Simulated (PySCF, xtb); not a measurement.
Donors bound to In(F)3. Isolated molecules, 0 K electronic values unless said otherwise. One relaxed conformer stands for each flexible species; it need not be the lowest. Strings in code marks are SMILES.

Quantity: electronic binding energy of the ligand (relaxed singlet parts, no counterpoise or zero-point term), in eV.

Level 1: B3LYP-D3(BJ)/def2-TZVP // PBE0-D4/def2-SVP (PySCF)
Level 2: PBE-D3(BJ)/def2-TZVP // PBE0-D4/def2-SVP (PySCF)
Level 3: PBE0-D4/def2-TZVP // PBE0-D4/def2-SVP (PySCF)
Level 4: GFN2-xTB (xtb)

| species | level 2 | level 3 | level 4 |
|---|---|---|---|
| N(CH3)3: [In(F)3(N(CH3)3)] | 1.63 | 1.73 | 1.85 |
| O(CH3)2: [In(F)3(O(CH3)2)] | 1.07 | 1.17 | 1.27 |
| CH3OH: [In(F)3(CH3OH)] | 1.08 | 1.15 | 1.25 |
| H2O: [In(F)3(H2O)] | 1.00 | 1.07 | 1.24 |
| CH3CN: [In(F)3(CH3CN)] | 1.01 | 1.13 | 1.29 |

**Question.** What does level 1 give for each?

**Answer.** 
- N(CH3)3: [In(F)3(N(CH3)3)]: 1.77
- O(CH3)2: [In(F)3(O(CH3)2)]: 1.22
- CH3OH: [In(F)3(CH3OH)]: 1.16
- H2O: [In(F)3(H2O)]: 1.04
- CH3CN: [In(F)3(CH3CN)]: 1.11
